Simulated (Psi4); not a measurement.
# HNO3 (SMILES O=NOO): HF/STO-3G

What is the energy change on altering one bond length of HNO3 at HF/STO-3G? 

The results are computed with Psi4 1.11.

2 further runs of the same task are left out: 2 set aside as unsound or not needed.

**1. The structure to begin with**

The species is HNO3 (5 atoms), meant as a singlet with charge 0. As SMILES, `O=NOO`. The coordinates come from a PBE0-D4/def2-TZVP relaxation. This is one conformer, not always the lowest.

Bond lengths: O1–N2 1.180 Å, N2–O3 1.353 Å, O3–O4 1.401 Å, O4–H5 0.984 Å. Angles: O1–N2–O3 114.6°, N2–O3–O4 114.1°, O3–O4–H5 101.0°.

**2. A single-point energy at HF/STO-3G**

The input, calc.py:

```python
import psi4

psi4.set_memory(1600000000)
psi4.set_num_threads(1)
psi4.set_output_file('output.dat', False)

molecule = psi4.geometry("""
O
N 1 1.180489
O 2 1.35263 1 114.59964
O 3 1.401006 2 114.12682 1 -0.00011
H 4 0.984122 3 101.03517 2 -0.00671
symmetry c1
no_reorient
no_com
""")

psi4.set_options({
    'basis': 'STO-3G',
    'puream': True,
    'e_convergence': 1e-09,
    'd_convergence': 1e-08,
    'scf_type': 'pk',
})

result, w = psi4.energy('scf', return_wfn=True)
print('E =', round(result, 9))
for k, v in sorted(psi4.core.scalar_variables().items()):
    print(f'{k:45s} {v:18.10f}')
```

Command:

```
$ python calc.py
```

output.dat:

```text
[...]
  Running in c1 symmetry.
[...]
  Nuclear repulsion =  124.505235926011736
[...]
  Multiplicity = 1
[...]
  Nalpha       = 16
  Nbeta        = 16
[...]
    Number of basis functions: 21
[...]
   @RHF iter   1:  -275.58977211732315   -1.96017e+00   1.83183e-02 DIIS/ADIIS
[...]
   @RHF iter  13:  -275.70114191238287   -1.13687e-13   2.06385e-09 DIIS
[...]
    Orbital Energies [Eh]
    ---------------------
    Doubly Occupied:
       1A    -20.425204     2A    -20.412179     3A    -20.368012
       4A    -15.590568     5A     -1.596092     6A     -1.438881
       7A     -1.214514     8A     -0.861110     9A     -0.739274
      10A     -0.653512    11A     -0.652126    12A     -0.520662
      13A     -0.517596    14A     -0.493694    15A     -0.384370
      16A     -0.374298
[...]
  @RHF Final Energy:  -275.70114191238287
   => Energetics <=
    Nuclear Repulsion Energy =            124.5052359260117356
    One-Electron Energy =                -627.9285738365894076
    Two-Electron Energy =                 227.7221959981948203
    Total Energy =                       -275.7011419123828659
[...]
 Multipole Moments:
 ------------------------------------------------------------------------------------
     Multipole            Electronic (a.u.)      Nuclear  (a.u.)        Total (a.u.)
 ------------------------------------------------------------------------------------
 L = 1.  Multiply by 2.5417464519 to convert [e a0] to [Debye]
 Dipole X            :          0.0000368           -0.0001070           -0.0000702
 Dipole Y            :          0.8539267           -0.8188198            0.0351069
 Dipole Z            :          0.3587934           -0.8861208           -0.5273274
 Magnitude           :                                                    0.5284947
[...]
```

On the terminal:

```text
E = -275.701141912
CURRENT ENERGY                                   -275.7011419124
CURRENT REFERENCE ENERGY                         -275.7011419124
DD SOLVATION ENERGY                                 0.0000000000
HF KINETIC ENERGY                                 272.8466169961
HF POTENTIAL ENERGY                              -548.5477589085
HF TOTAL ENERGY                                  -275.7011419124
HF VIRIAL RATIO                                     2.0104620132
NUCLEAR REPULSION ENERGY                          124.5052359260
ONE-ELECTRON ENERGY                              -627.9285738366
PCM POLARIZATION ENERGY                             0.0000000000
PE ENERGY                                           0.0000000000
SCF ITERATION ENERGY                             -275.7011419124
SCF ITERATIONS                                     13.0000000000
SCF TOTAL ENERGY                                 -275.7011419124
TWO-ELECTRON ENERGY                               227.7221959982
```

Run time: 1.4 s. Hardware: 1 thread of Intel Xeon Platinum 8488C (Sapphire Rapids), shared host; peak memory 0.18 GiB.

**3. The distorted shape: energy and gradient at HF/STO-3G**

The input, calc.inp:

```
memory 1.6 GB

molecule {
  0 1
  O     -0.505486    -1.104481     1.058334
  N     -1.513606    -0.897471     0.480064
  O     -1.416926     0.019359    -0.509726
  O      0.508600     0.826880    -0.747550
  H      1.001920     0.348200    -0.043280
  units angstrom
  symmetry c1
  no_reorient
  no_com
}

set basis STO-3G
set puream true
set e_convergence 1e-09
set d_convergence 1e-08
set scf_type pk

E, wfn = gradient("hf", return_wfn=True)
oeprop(wfn, "QUADRUPOLE", "LOWDIN_CHARGES", "WIBERG_LOWDIN_INDICES")
```

Command:

```
$ psi4 -n 1 calc.inp calc.out
```

calc.out:

```text
[...]
  Running in c1 symmetry.
[...]
  Nuclear repulsion =  110.174092803880072
[...]
  Multiplicity = 1
[...]
  Nalpha       = 16
  Nbeta        = 16
[...]
    Number of basis functions: 21
[...]
   @RHF iter   1:  -274.84066248582911   -1.62575e+00   3.93778e-02 ADIIS/DIIS
[...]
   @RHF iter  18:  -275.51084171231162   -1.70530e-12   9.66088e-09 DIIS
[...]
    Orbital Energies [Eh]
    ---------------------
    Doubly Occupied:
       1A    -20.387039     2A    -20.363077     3A    -20.351257
       4A    -15.570930     5A     -1.541621     6A     -1.296756
       7A     -1.251384     8A     -0.826584     9A     -0.651112
      10A     -0.608589    11A     -0.606575    12A     -0.565805
      13A     -0.462712    14A     -0.394670    15A     -0.375212
      16A     -0.298757
[...]
  @RHF Final Energy:  -275.51084171231162
   => Energetics <=
    Nuclear Repulsion Energy =            110.1740928038800718
    One-Electron Energy =                -600.2657075191530112
    Two-Electron Energy =                 214.5807730029613651
    Total Energy =                       -275.5108417123116169
[...]
  -Total Gradient:
     Atom            X                  Y                   Z
    ------   -----------------  -----------------  -----------------
       1       -0.108294251614     0.027658726872    -0.068169100665
       2        0.093707818043    -0.013078483456     0.046874447025
       3       -0.117532225879    -0.071501192304     0.039300606604
       4        0.142311428727     0.034050439286     0.011032977702
       5       -0.010192769277     0.022870509603    -0.029038930666
[...]
 Multipole Moments:
 ------------------------------------------------------------------------------------
     Multipole            Electronic (a.u.)      Nuclear  (a.u.)        Total (a.u.)
 ------------------------------------------------------------------------------------
 L = 1.  Multiply by 2.5417464519 to convert [e a0] to [Debye]
 Dipole X            :         40.1130221          -39.5024910            0.6105311
 Dipole Y            :         15.1018086          -15.1178714           -0.0160628
 Dipole Z            :         -3.0326332            3.2609719            0.2283387
 Magnitude           :                                                    0.6520313
 L = 2.  Multiply by 1.3450342976 to convert [e a0^2] to [Debye ang]
 Quadrupole XX       :       -147.3771343          132.9001070          -14.4770273
 Quadrupole XY       :        -62.3560942           62.3834872            0.0273930
[...]
```

Wall time 1.5 s (1 thread of Intel Xeon Platinum 8488C (Sapphire Rapids), shared host); peak memory 0.18 GiB.

**4. What came out**

At HF/STO-3G:

| quantity | value |
| --- | --- |
| first shape: total energy | -275.70114 Eh |
| first shape: dipole moment | 1.34 D |
| first shape: HOMO energy | -10.19 eV |
| first shape: LUMO energy | 5.42 eV |
| first shape: HOMO–LUMO gap | 15.61 eV |
| distorted shape: total energy | -275.51084 Eh |
| distorted shape: dipole moment | 1.66 D |
| distorted shape: HOMO energy | -8.13 eV |
| distorted shape: LUMO energy | 2.14 eV |
| distorted shape: HOMO–LUMO gap | 10.27 eV |
| distorted shape: largest force on an atom | 7.546 eV/Å |
| energy change with the O3–O4 bond stretched from 1.401 to 2.101 Å | 5.178 eV |

**Reading.** One bond (distorted shape) is far stretched, which a spin-restricted single reference describes badly; a broken-symmetry solution may lie lower. With the O3–O4 bond stretched from 1.401 to 2.101 Å the energy rises by 5.18 eV (119 kcal/mol). The first shape isn't relaxed at this level, so the change isn't measured from a minimum. A restricted reference can't describe the breaking bond well at this length. The minimal basis adds a large error of its own.
